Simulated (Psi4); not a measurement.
**Cl2 (chlorine): B3LYP/def2-TZVP (sweep point 8)**

What is the vertical electron affinity of Cl2 (chlorine) at B3LYP/def2-TZVP (sweep point 8)? The job is set up through a Python script.

Program for the calculation: Psi4 1.11.

## (1) Starting point

The species is Cl2 (2 atoms), meant as a singlet with charge 0. As SMILES, `ClCl`. Geometry: relaxed at GFN2-xTB.

Bond lengths: Cl1–Cl2 2.016 Å.

## (2) A single-point energy at B3LYP/def2-TZVP (sweep point 8)

Input file job.py:

```python
import psi4

psi4.set_memory('1600 MB')
psi4.set_num_threads(1)
psi4.set_output_file('cl2.out', False)

mol = psi4.geometry("""
0 1
Cl     0.859850    -0.286310     0.440860
Cl    -0.859850     0.286310    -0.440860
symmetry c1
""")

options = {'puream': True, 'scf_type': 'pk', 'dft_radial_points': 99, 'dft_spherical_points': 590}
psi4.set_options(options)

E, wfn = psi4.energy("b3lyp/def2-TZVP", return_wfn=True)
print(f'b3lyp/def2-TZVP energy: {E:.10f} Eh')
```

The run is started by

```bash
$ python job.py
```

cl2.out:

```text
[...]
  Running in c1 symmetry.
[...]
  Nuclear repulsion =   75.873834115185900
[...]
  Multiplicity = 1
[...]
  Nalpha       = 17
  Nbeta        = 17
[...]
    Number of basis functions: 74
[...]
   @RKS iter   1:  -920.40376509612565   -8.18514e-02   4.41491e-03 ADIIS/DIIS
[...]
   @RKS iter   6:  -920.42199355711625   -9.00462e-08   3.90449e-07 DIIS
[...]
    Orbital Energies [Eh]
    ---------------------
    Doubly Occupied:
       1A   -101.579263     2A   -101.579254     3A     -9.508290
       4A     -9.508271     5A     -7.273437     6A     -7.273315
       7A     -7.259553     8A     -7.259553     9A     -7.259551
      10A     -7.259551    11A     -0.931535    12A     -0.772840
      13A     -0.472816    14A     -0.409110    15A     -0.409110
      16A     -0.310432    17A     -0.310432
[...]
  @RKS Final Energy:  -920.42199355711625
   => Energetics <=
    Nuclear Repulsion Energy =             75.8738341151859004
    One-Electron Energy =               -1421.5131641230473178
    Two-Electron Energy =                 470.7137280309041216
    DFT Exchange-Correlation Energy =     -45.4963915801588925
    Empirical Dispersion Energy =           0.0000000000000000
    VV10 Nonlocal Energy =                  0.0000000000000000
    Total Energy =                       -920.4219935571161386
[...]
 Multipole Moments:
 ------------------------------------------------------------------------------------
     Multipole            Electronic (a.u.)      Nuclear  (a.u.)        Total (a.u.)
 ------------------------------------------------------------------------------------
 L = 1.  Multiply by 2.5417464519 to convert [e a0] to [Debye]
 Dipole X            :         -0.0000000            0.0000000           -0.0000000
 Dipole Y            :         -0.0000000            0.0000000           -0.0000000
 Dipole Z            :         -0.0000000            0.0000000           -0.0000000
 Magnitude           :                                                    0.0000000
[...]
```

The script printed:

```text
b3lyp/def2-TZVP energy: -920.4219935571 Eh
```

It took 4.5 s on 1 thread of AMD EPYC 7R43 (Zen 3), shared host; peak memory 0.45 GiB.

## (3) The doublet anion, same level

Input file job.py:

```python
import psi4

psi4.set_memory(1600000000)
psi4.set_num_threads(1)
psi4.core.set_output_file('run.log', False)

m = psi4.geometry("""
-1 2
Cl     0.859850    -0.286310     0.440860
Cl    -0.859850     0.286310    -0.440860
symmetry c1
""")

options = {'basis': 'def2-TZVP', 'reference': 'uks', 'puream': True, 'scf_type': 'pk', 'dft_radial_points': 99, 'dft_spherical_points': 590, 'maxiter': 150}
psi4.set_options(options)

result, w = psi4.energy('B3LYP', molecule=m, return_wfn=True)
print(f'total energy {result:.8f} hartree = {result * 27.211386:.5f} eV')
```

The run is started by

```bash
$ python job.py
```

run.log:

```text
[...]
  Running in c1 symmetry.
[...]
  Nuclear repulsion =   75.873834115185900
[...]
  Multiplicity = 2
[...]
  Nalpha       = 18
  Nbeta        = 17
[...]
    Number of basis functions: 74
[...]
   @UKS iter   1:  -920.35339211723954   -3.14785e-02   7.01842e-03 DIIS/ADIIS
[...]
   @UKS iter   7:  -920.44898488902345   -3.54814e-08   2.59784e-07 DIIS
[...]
   @S^2 Observed:                7.525276371E-01
[...]
    Orbital Energies [Eh]
    ---------------------
    Alpha Occupied:
       1A   -101.253622     2A   -101.253612     3A     -9.187551
       4A     -9.187546     5A     -6.951327     6A     -6.951210
       7A     -6.940135     8A     -6.940135     9A     -6.940130
      10A     -6.940130    11A     -0.641817    12A     -0.491228
      13A     -0.199285    14A     -0.131471    15A     -0.131471
      16A     -0.033126    17A     -0.033126    18A      0.074861
    Alpha Virtual:
      19A      0.475890    20A      0.487501    21A      0.535745
      22A      0.535745    23A      0.571275    24A      0.571275
      25A      0.586620    26A      0.586620    27A      0.627737
[...]
  @UKS Final Energy:  -920.44898488902345
   => Energetics <=
    Nuclear Repulsion Energy =             75.8738341151859004
    One-Electron Energy =               -1431.9575286474087079
    Two-Electron Energy =                 481.4142588308687323
    DFT Exchange-Correlation Energy =     -45.7795491876692964
    Empirical Dispersion Energy =           0.0000000000000000
    VV10 Nonlocal Energy =                  0.0000000000000000
    Total Energy =                       -920.4489848890234498
[...]
 Multipole Moments:
 ------------------------------------------------------------------------------------
     Multipole            Electronic (a.u.)      Nuclear  (a.u.)        Total (a.u.)
 ------------------------------------------------------------------------------------
 L = 1.  Multiply by 2.5417464519 to convert [e a0] to [Debye]
 Dipole X            :         -0.0000000            0.0000000           -0.0000000
 Dipole Y            :          0.0000000            0.0000000            0.0000000
 Dipole Z            :         -0.0000000            0.0000000           -0.0000000
 Magnitude           :                                                    0.0000000
[...]
```

Standard output:

```text
total energy -920.44898489 hartree = -25046.69262 eV
```

Wall time 7.2 s (1 thread of AMD EPYC 7R43 (Zen 3), shared host); peak memory 0.45 GiB.

## (4) Outcome

At B3LYP/def2-TZVP (sweep point 8):

| quantity | value |
| --- | --- |
| singlet Cl2: total energy | -920.42199 Eh |
| singlet Cl2: dipole moment | 0.00 D |
| singlet Cl2: HOMO energy | -8.45 eV |
| singlet Cl2: LUMO energy | -3.54 eV |
| singlet Cl2: HOMO–LUMO gap | 4.91 eV |
| doublet anion: total energy | -920.44898 Eh |
| doublet anion: HOMO energy (highest over α and β) | 2.04 eV |
| doublet anion: LUMO energy (lowest over α and β) | 4.75 eV |
| doublet anion: ⟨S²⟩ | 0.753 |
| vertical electron affinity (to the doublet anion) | 0.734 eV |

**Reading.** At fixed nuclei the extra electron is bound by 0.73 eV (70.9 kJ/mol). The basis has no diffuse functions, so the error can be as large as this value. The HOMO (doublet anion) lies at positive energy, 2.04 eV; only total energies tell whether the electron is bound.
